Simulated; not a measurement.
Born–Oppenheimer molecular dynamics of CH$_{7}$N$_{2}$O (11 atoms, charge 1, multiplicity 1). It starts from a relaxed structure.

Level of theory: UKS B3LYP-D4/STO-3G.

```yaml
ensemble: NVT, Langevin thermostat
time_step: 0.25 fs
steps_asked: 250
set_temperature: 400 K
friction: 0.01 /fs
seed: 488520
```

Frames 1.25 fs apart, positions in Å, forces in eV/Å.

Velocities at 35.0 fs (Å/ps):

```
N -5.11 -2.12 -4.88
H 0.52 -0.25 25.96
H 48.27 -5.67 -18.15
H 6.64 8.08 1.80
H -1.33 -9.92 37.03
N 2.86 4.57 -4.32
C 5.93 2.21 0.83
O 1.63 -1.43 -3.15
H -2.70 0.33 -12.76
H 16.98 4.24 1.22
H 2.44 11.86 8.94
```

```xyz
11
Properties=species:S:1:pos:R:3:forces:R:3 time_fs=35.0 energy_less_start_eV=0.260 T=286
N 0.041 -0.175 -1.762 -1.47 0.46 -2.37
H -1.039 -0.160 -1.875 1.31 -0.07 0.41
H 0.353 -1.157 -2.066 0.00 1.05 -0.12
H 0.545 0.169 -0.706 -0.18 -0.27 0.40
H 0.375 0.590 -2.469 -0.19 -1.62 0.62
N -0.722 -0.127 1.551 0.05 0.66 2.16
C 0.537 0.420 1.376 -0.50 -0.02 -0.79
O 1.140 0.524 0.238 0.86 0.42 0.82
H -1.314 -0.481 0.770 -0.08 -0.01 0.10
H -1.143 -0.011 2.536 0.24 -0.47 -1.55
H 1.034 0.832 2.281 -0.03 -0.11 0.32
11
Properties=species:S:1:pos:R:3:forces:R:3 time_fs=36.2 energy_less_start_eV=0.227 T=317
N 0.034 -0.177 -1.770 -0.28 -1.32 -0.79
H -1.029 -0.157 -1.845 0.61 -0.28 0.03
H 0.411 -1.155 -2.091 -0.75 1.76 0.24
H 0.549 0.175 -0.702 -0.35 -0.51 0.14
H 0.374 0.570 -2.419 0.18 -0.16 -0.72
N -0.718 -0.120 1.545 0.01 0.45 1.35
C 0.543 0.423 1.376 -0.42 0.10 -0.52
O 1.143 0.522 0.235 1.01 0.53 0.92
H -1.317 -0.478 0.756 0.24 0.17 0.54
H -1.123 -0.008 2.524 -0.07 -0.44 -1.06
H 1.036 0.843 2.295 -0.18 -0.30 -0.13
11
Properties=species:S:1:pos:R:3:forces:R:3 time_fs=37.5 energy_less_start_eV=0.280 T=297
N 0.027 -0.180 -1.778 0.75 -2.15 0.84
H -1.014 -0.153 -1.814 -0.35 -0.44 -0.30
H 0.459 -1.121 -2.111 -1.12 1.34 0.31
H 0.548 0.171 -0.695 -0.40 -0.61 -0.07
H 0.378 0.552 -2.379 0.57 1.37 -1.85
N -0.712 -0.112 1.541 0.39 0.26 0.06
C 0.548 0.427 1.375 -0.20 0.25 -0.21
O 1.147 0.519 0.234 1.02 0.56 0.92
H -1.314 -0.468 0.754 0.27 0.16 0.53
H -1.104 -0.009 2.492 -0.65 -0.30 0.28
H 1.037 0.851 2.309 -0.30 -0.44 -0.52
11
Properties=species:S:1:pos:R:3:forces:R:3 time_fs=38.8 energy_less_start_eV=0.343 T=262
N 0.020 -0.185 -1.786 1.53 -0.88 1.59
H -1.005 -0.155 -1.785 -1.09 -0.53 -0.56
H 0.488 -1.067 -2.123 -0.93 -0.12 0.01
H 0.539 0.162 -0.690 -0.28 -0.59 -0.20
H 0.390 0.551 -2.364 0.36 1.71 -1.82
N -0.707 -0.103 1.538 1.06 0.26 -0.81
C 0.553 0.430 1.373 -0.13 0.33 -0.01
O 1.153 0.518 0.232 0.91 0.49 0.74
H -1.305 -0.448 0.762 -0.04 -0.08 0.00
H -1.097 -0.021 2.462 -1.12 -0.13 1.66
H 1.037 0.855 2.313 -0.29 -0.47 -0.61
11
Properties=species:S:1:pos:R:3:forces:R:3 time_fs=40.0 energy_less_start_eV=0.358 T=244
N 0.015 -0.192 -1.791 1.41 1.94 1.44
H -1.013 -0.161 -1.766 -0.88 -0.59 -0.75
H 0.500 -1.018 -2.137 -0.28 -1.90 -0.53
H 0.522 0.142 -0.686 0.00 -0.41 -0.23
H 0.404 0.570 -2.375 -0.42 0.72 -0.75
N -0.701 -0.094 1.534 1.25 0.47 -0.04
C 0.561 0.433 1.372 -0.31 0.24 -0.03
O 1.159 0.517 0.232 0.72 0.33 0.39
H -1.298 -0.428 0.774 -0.45 -0.36 -0.71
H -1.106 -0.036 2.457 -0.91 -0.09 1.55
H 1.038 0.853 2.305 -0.13 -0.34 -0.35
11
Properties=species:S:1:pos:R:3:forces:R:3 time_fs=41.2 energy_less_start_eV=0.383 T=208
N 0.012 -0.198 -1.794 0.68 4.07 0.80
H -1.037 -0.171 -1.763 0.15 -0.64 -0.87
H 0.506 -0.994 -2.155 0.10 -2.75 -0.86
H 0.504 0.115 -0.684 0.32 -0.12 -0.22
H 0.412 0.599 -2.403 -1.18 -0.62 0.49
N -0.696 -0.084 1.529 0.47 0.45 1.39
C 0.567 0.437 1.371 -0.45 0.05 -0.45
O 1.165 0.518 0.230 0.45 0.13 0.13
H -1.299 -0.417 0.776 -0.46 -0.39 -0.88
H -1.122 -0.053 2.473 -0.20 -0.08 0.28
H 1.041 0.844 2.291 0.11 -0.10 0.19
11
Properties=species:S:1:pos:R:3:forces:R:3 time_fs=42.5 energy_less_start_eV=0.365 T=231
N 0.009 -0.200 -1.795 0.57 3.36 -0.18
H -1.060 -0.187 -1.771 0.98 -0.60 -0.86
H 0.513 -1.008 -2.183 -0.49 -1.63 -0.41
H 0.491 0.090 -0.688 0.58 0.19 -0.09
H 0.400 0.617 -2.422 -1.36 -1.19 1.01
N -0.690 -0.074 1.526 -1.01 -0.03 1.95
C 0.572 0.440 1.368 -0.29 0.08 -0.43
O 1.171 0.520 0.230 0.24 -0.07 -0.13
H -1.304 -0.410 0.759 0.10 -0.09 -0.25
H -1.144 -0.070 2.490 0.52 -0.01 -0.95
H 1.047 0.835 2.287 0.18 -0.01 0.35
11
Properties=species:S:1:pos:R:3:forces:R:3 time_fs=43.8 energy_less_start_eV=0.319 T=253
N 0.006 -0.197 -1.796 0.95 1.14 -1.03
H -1.069 -0.211 -1.790 1.10 -0.47 -0.69
H 0.511 -1.049 -2.211 -1.28 0.25 0.34
H 0.490 0.064 -0.696 0.69 0.47 0.09
H 0.367 0.622 -2.426 -1.07 -1.11 0.88
N -0.685 -0.064 1.524 -2.06 -0.52 1.61
C 0.575 0.443 1.363 0.08 0.28 0.08
O 1.179 0.520 0.228 0.08 -0.25 -0.34
H -1.303 -0.405 0.738 0.60 0.19 0.40
H -1.162 -0.087 2.493 0.89 0.10 -1.40
H 1.056 0.832 2.293 0.03 -0.09 0.06
11
Properties=species:S:1:pos:R:3:forces:R:3 time_fs=45.0 energy_less_start_eV=0.248 T=300
N 0.003 -0.194 -1.799 0.94 -0.96 -1.02
H -1.061 -0.242 -1.821 0.63 -0.28 -0.37
H 0.484 -1.083 -2.235 -1.36 1.35 0.73
H 0.497 0.048 -0.700 0.69 0.65 0.20
H 0.320 0.614 -2.418 -0.44 -0.35 0.18
N -0.683 -0.055 1.524 -2.19 -0.74 0.81
C 0.579 0.445 1.359 0.33 0.47 0.70
O 1.186 0.520 0.226 -0.03 -0.38 -0.49
H -1.290 -0.403 0.723 0.73 0.29 0.65
H -1.171 -0.099 2.477 0.84 0.18 -1.03
H 1.062 0.833 2.302 -0.14 -0.22 -0.36
11
Properties=species:S:1:pos:R:3:forces:R:3 time_fs=46.2 energy_less_start_eV=0.185 T=343
N 0.001 -0.194 -1.804 0.60 -2.21 -0.28
H -1.043 -0.278 -1.860 -0.25 -0.07 0.02
H 0.427 -1.100 -2.247 -0.69 1.50 0.62
H 0.509 0.044 -0.701 0.60 0.66 0.22
H 0.269 0.606 -2.405 0.25 0.58 -0.74
N -0.682 -0.047 1.524 -1.41 -0.65 -0.43
C 0.581 0.446 1.356 0.46 0.57 1.18
O 1.194 0.520 0.224 -0.14 -0.46 -0.53
H -1.264 -0.398 0.716 0.49 0.20 0.46
H -1.172 -0.108 2.443 0.34 0.18 0.16
H 1.066 0.833 2.311 -0.24 -0.30 -0.68
11
Properties=species:S:1:pos:R:3:forces:R:3 time_fs=47.5 energy_less_start_eV=0.219 T=302
N -0.001 -0.195 -1.809 0.06 -1.87 0.36
H -1.028 -0.310 -1.894 -0.99 0.17 0.40
H 0.358 -1.095 -2.255 0.38 0.79 0.10
H 0.528 0.050 -0.701 0.44 0.55 0.21
H 0.225 0.614 -2.399 0.59 0.81 -1.13
N -0.683 -0.040 1.525 -0.20 -0.36 -1.67
C 0.583 0.448 1.355 0.47 0.53 1.14
O 1.203 0.519 0.222 -0.27 -0.47 -0.40
H -1.235 -0.395 0.716 0.06 -0.03 -0.03
H -1.171 -0.116 2.408 -0.37 0.11 1.67
H 1.066 0.830 2.310 -0.17 -0.25 -0.65
11
Properties=species:S:1:pos:R:3:forces:R:3 time_fs=48.8 energy_less_start_eV=0.303 T=274
N -0.003 -0.199 -1.814 -0.86 -0.06 0.56
H -1.029 -0.336 -1.924 -0.99 0.46 0.77
H 0.298 -1.079 -2.262 1.46 -0.51 -0.69
H 0.555 0.059 -0.697 0.19 0.41 0.13
H 0.191 0.631 -2.411 0.58 0.12 -0.78
N -0.684 -0.032 1.526 0.63 -0.02 -1.72
C 0.584 0.451 1.357 0.28 0.31 0.43
O 1.211 0.517 0.220 -0.36 -0.42 -0.04
H -1.205 -0.389 0.717 -0.43 -0.32 -0.64
H -1.175 -0.121 2.396 -0.62 0.07 2.15
H 1.059 0.829 2.298 0.12 -0.03 -0.18
```

Of the whole run (62 fs, mean temperature of the second half 277 K): The mean temperature of the second half is 31 % below the set value. A run of 0.062 ps of so small a system gives no equilibrium averages. Limits of this set-up: minimal basis, the dipole of an ion depends on the origin.

Run time: 19 min on 1 CPU thread of a shared host.
